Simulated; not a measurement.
Input file for the program: R-B3LYP/def2-TZVPPD on CH4 (SMILES C) with ghost functions, monomers drawn apart or pushed together. Files ending in .json are basis or fitting sets from the Basis Set Exchange.

Input:
```yaml
crystal:
  periodic: [false, false, false]
  atoms:
    - {symbol: C, position_ang: [0.03260398, 0.03940338, 3.35775069]}
    - {symbol: H, position_ang: [-0.18907117, 0.71062152, 2.52998964]}
    - {symbol: H, position_ang: [-0.89301688, -0.39587443, 3.73317927]}
    - {symbol: H, position_ang: [0.69222254, -0.75529561, 3.01090584]}
    - {symbol: H, position_ang: [0.52226178, 0.59164522, 4.15889144]}
basis:
  gaussian:
    orbitals: def2-TZVPPD.json
    ghost_atoms:
      - {symbol: C, position_ang: [-1.60499921, -0.46731866, 0.32158920]}
      - {symbol: O, position_ang: [-0.54918887, 0.46505002, 0.15077355]}
      - {symbol: Si, position_ang: [0.94893255, 0.03995944, -0.38285255]}
      - {symbol: H, position_ang: [-2.47913620, 0.07432788, 0.68159089]}
      - {symbol: H, position_ang: [-1.85976373, -0.95630010, -0.62414064]}
      - {symbol: H, position_ang: [-1.34128781, -1.23402990, 1.05663676]}
      - {symbol: H, position_ang: [1.55544454, -0.98859677, 0.50002711]}
      - {symbol: H, position_ang: [1.76148469, 1.27186550, -0.37186646]}
      - {symbol: H, position_ang: [0.88091752, -0.52096294, -1.75675984]}
hamiltonian:
  xc: {name: B3LYP}
scf: {lower_state_search: off}
```

It printed:

```
WARN dft: RAYON_NUM_THREADS=1 ignored (pool sized by the plan → 1); use --threads N
Functional definition: B3LYP
these checks for a lower state are left out or cut short: stability, starts, cluster_reference, orbital_swaps, neighbouring_geometries, increment
integrals: 0.30 GiB planned
1362 factors; their error is unknown
mean field: 1.53 GiB planned
mean field evaluation 1: about -1097.5696 eV, gradient 5.0e1 eV
mean field evaluation 2: about -1095.3887 eV, gradient 5.4e1 eV
mean field evaluation 4: about -1103.1397 eV, gradient 6.3e-2 eV
mean field evaluation 8: about -1103.1275 eV, gradient 2.6e-3 eV
mean field -1103.12745471 eV, -40.5391862340 hartree, gradient 3.3e-6 eV, S^2 0.000000; 0 other end points of the search recorded, 0 dependent functions left out
reference -1103.12765617 eV, -40.5391936374 hartree; 5, 5 occupied and 327, 327 virtual orbitals, 1362 factors
Total energy: -1103.12765617 eV, -40.5391936374 hartree
Checks for a lower state left out: stability, starts, cluster_reference, orbital_swaps, neighbouring_geometries, increment
```

The calculation finished and met its thresholds.

Cost: about 5 core-seconds (a rough figure).
